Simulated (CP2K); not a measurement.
# GFN1-xTB run of C2H2 (acetylene)

Aim: the energy change on altering one bond length of C2H2 (acetylene) at GFN1-xTB, from 2 runs. 

Program for the calculation: CP2K 2026.2.

2 further runs of the same task are left out: 2 set aside as unsound or not needed.

### 1 The system as given

C2H2 has 4 atoms, charge 0, and is taken as a singlet. SMILES: `C#C`. The shape is that of a PBE0-D4/def2-TZVP optimisation.

Bond lengths: C1–C2 1.197 Å, C1–H3 1.064 Å, C2–H4 1.064 Å. Angles: C1–C2–H4 179.9°, C2–C1–H3 179.9°.

### 2 Energy and forces at GFN1-xTB

molecule.pdb reads:

```
HETATM    1 C    MOL A   1       0.156  -0.542   0.200  1.00  0.00           C
HETATM    2 C    MOL A   1      -0.156   0.542  -0.200  1.00  0.00           C
HETATM    3 H    MOL A   1       0.432  -1.506   0.557  1.00  0.00           H
HETATM    4 H    MOL A   1      -0.432   1.506  -0.557  1.00  0.00           H
END
```

molecule.inp reads:

```
&global
   project_name molecule
   run_type ENERGY_FORCE
   print_level MEDIUM
&end global

&force_eval
   method Quickstep
   &dft
      &qs
         method XTB
         eps_default 1.0E-10
         &xtb
            gfn_type 1
            check_atomic_charges F
         &end xtb
      &end qs
      &poisson
         periodic NONE
         poisson_solver ANALYTIC
      &end poisson
      &scf
         scf_guess ATOMIC
         eps_scf 1.0E-07
         max_scf 40
         &ot
            minimizer DIIS
            preconditioner FULL_ALL
         &end ot
         &outer_scf
            eps_scf 1.0E-07
            max_scf 10
         &end outer_scf
      &end scf
      &print
         &moments
            periodic F
            reference COM
            max_moment 1
         &end moments
         &mo_cubes
            nlumo 5
            nhomo -1
            write_cube F
         &end mo_cubes
         &hirshfeld OFF
         &end hirshfeld
      &end print
   &end dft
   &subsys
      &cell
         abc 10.9 13 11.1
         periodic NONE
      &end cell
      &topology
         coord_file_name molecule.pdb
         coord_file_format PDB
         conn_file_format OFF
         &center_coordinates
         &end center_coordinates
      &end topology
   &end subsys
   &print
      &forces ON
      &end forces
   &end print
&end force_eval
```

Started as:

```sh
$ OMP_NUM_THREADS=1 cp2k.psmp -i molecule.inp -o molecule.out
```

Log:

```text
CP2K| version string:                                       CP2K version 2026.2
[...]
 GLOBAL| Method name                                                        CP2K
[...]
 GLOBAL| Run type                                                   ENERGY_FORCE
[...]
                             - Atoms:                                          4
[...]
                             - Spherical basis functions:                     12
[...]
 Number of electrons:                                                         10
[...]
     1 OT DIIS     0.15E+00    0.0     0.00817341        -5.2156523227 -5.22E+00
[...]
     5 OT DIIS     0.15E+00    0.0     0.00000005        -5.2159607408 -9.44E-13
  *** SCF run converged in     5 steps ***
[...]
 TB_DIPOLE| Moment [Debye]          0.00000000      -0.00000000       0.00000000
 TB_DIPOLE| Derivative [a.u.]       0.00000000       0.00000000       0.00000000
[...]
 ENERGY| Total FORCE_EVAL ( QS ) energy [hartree]             -5.215960740775868
 FORCES| Atomic forces [hartree/bohr]
 FORCES|   Atom     x               y               z               |f|
 FORCES|      1  8.34388895E-04 -3.10101027E-03  1.19524136E-03   3.42652469E-03
 FORCES|      2 -8.34388895E-04  3.10101027E-03 -1.19524136E-03   3.42652469E-03
 FORCES|      3 -1.23269528E-03  4.37027294E-03 -1.63470172E-03   4.82608257E-03
 FORCES|      4  1.23269528E-03 -4.37027294E-03  1.63470172E-03   4.82608257E-03
 FORCES| Sum     7.97972799E-17 -1.38777878E-17  3.81639165E-17
 FORCES| Total atomic force                                       8.95359335E-17
[...]
```

Run time: 0.28 s. Hardware: 1 thread of Arm Neoverse V2, shared host.

### 3 The distorted shape

molecule.pdb reads:

```
HETATM    1 C    MOL A   1       0.183  -0.639   0.236  1.00  0.00           C
HETATM    2 C    MOL A   1      -0.128   0.446  -0.165  1.00  0.00           C
HETATM    3 H    MOL A   1       0.460  -1.603   0.593  1.00  0.00           H
HETATM    4 H    MOL A   1      -0.432   1.506  -0.557  1.00  0.00           H
END
```

qs.inp reads:

```
&GLOBAL
  PROJECT qs
  RUN_TYPE ENERGY_FORCE
  PRINT_LEVEL MEDIUM
&END GLOBAL
&FORCE_EVAL
  METHOD Quickstep
  &DFT
    CHARGE 0
    MULTIPLICITY 1
    &QS
      METHOD XTB
      EPS_DEFAULT 1.0E-10
      &XTB
        GFN_TYPE 1
        CHECK_ATOMIC_CHARGES F
      &END XTB
    &END QS
    ! no periodic images
    &POISSON
      PERIODIC NONE
      POISSON_SOLVER ANALYTIC
    &END POISSON
    ! SCF settings
    &SCF
      SCF_GUESS ATOMIC
      EPS_SCF 1.0E-07
      MAX_SCF 40
      &OT ON
        MINIMIZER DIIS
        PRECONDITIONER FULL_ALL
      &END OT
      &OUTER_SCF
        EPS_SCF 1.0E-07
        MAX_SCF 10
      &END OUTER_SCF
    &END SCF
    ! extra output
    &PRINT
      &MOMENTS
        PERIODIC F
        REFERENCE COM
        MAX_MOMENT 1
      &END MOMENTS
      &MO_CUBES
        NLUMO 5
        NHOMO -1
        WRITE_CUBE F
      &END MO_CUBES
      &HIRSHFELD OFF
      &END HIRSHFELD
    &END PRINT
  &END DFT
  &SUBSYS
    &CELL
      ABC [angstrom] 10.9 13.1 11.1
      PERIODIC NONE
    &END CELL
    &TOPOLOGY
      COORD_FILE_NAME molecule.pdb
      COORD_FILE_FORMAT PDB
      CONN_FILE_FORMAT OFF
      &CENTER_COORDINATES
      &END CENTER_COORDINATES
    &END TOPOLOGY
  &END SUBSYS
  &PRINT
    &FORCES ON
    &END FORCES
  &END PRINT
&END FORCE_EVAL
```

Started as:

```sh
$ OMP_NUM_THREADS=1 cp2k.psmp -i qs.inp > qs.out 2>&1
```

Log:

```text
CP2K| version string:                                       CP2K version 2026.2
[...]
 GLOBAL| Method name                                                        CP2K
[...]
 GLOBAL| Run type                                                   ENERGY_FORCE
[...]
                             - Atoms:                                          4
[...]
                             - Spherical basis functions:                     12
[...]
 Number of electrons:                                                         10
[...]
     1 OT DIIS     0.15E+00    0.0     0.00968884        -5.2085094912 -5.21E+00
[...]
     7 OT DIIS     0.15E+00    0.0     0.00000003        -5.2089130750 -5.07E-13
  *** SCF run converged in     7 steps ***
[...]
 TB_DIPOLE| Moment [Debye]         -0.00278900       0.01027612      -0.00365109
 TB_DIPOLE| Derivative [a.u.]       0.00000000       0.00000000       0.00000000
[...]
 ENERGY| Total FORCE_EVAL ( QS ) energy [hartree]             -5.208913074965882
 FORCES| Atomic forces [hartree/bohr]
 FORCES|   Atom     x               y               z               |f|
 FORCES|      1 -1.06698614E-04  4.72581875E-04 -1.44729459E-04   5.05633108E-04
 FORCES|      2 -1.39778115E-02  4.87282357E-02 -1.80257522E-02   5.38028615E-02
 FORCES|      3 -1.34497388E-03  4.62203033E-03 -1.72847176E-03   5.11465871E-03
 FORCES|      4  1.54294840E-02 -5.38228479E-02  1.98989534E-02   5.94216819E-02
 FORCES| Sum    -5.55111512E-17 -2.49800181E-16  2.42861287E-17
 FORCES| Total atomic force                                       2.57043643E-16
[...]
```

Run time: 0.3 s. Hardware: 1 thread of Arm Neoverse V2, shared host.

### 4 Summary of results

At GFN1-xTB:

```
                                                         quantity         value
                                        first shape: total energy   -5.21596 Eh
           first shape: dipole moment (from atomic charges alone)        0.00 D
                                         first shape: HOMO energy     -12.68 eV
                                   first shape: dispersion energy  -1.33 kJ/mol
                            first shape: largest force on an atom    0.248 eV/Å
                                    distorted shape: total energy   -5.20891 Eh
       distorted shape: dipole moment (from atomic charges alone)        0.01 D
                                     distorted shape: HOMO energy     -12.66 eV
                               distorted shape: dispersion energy  -1.32 kJ/mol
                        distorted shape: largest force on an atom    3.056 eV/Å
energy change with the C2–H4 bond stretched from 1.064 to 1.170 Å      0.192 eV
```

With the C2–H4 bond stretched from 1.064 to 1.170 Å the energy rises by 0.19 eV (18.5 kJ/mol). The first shape isn't relaxed at this level, so the change isn't measured from a minimum.
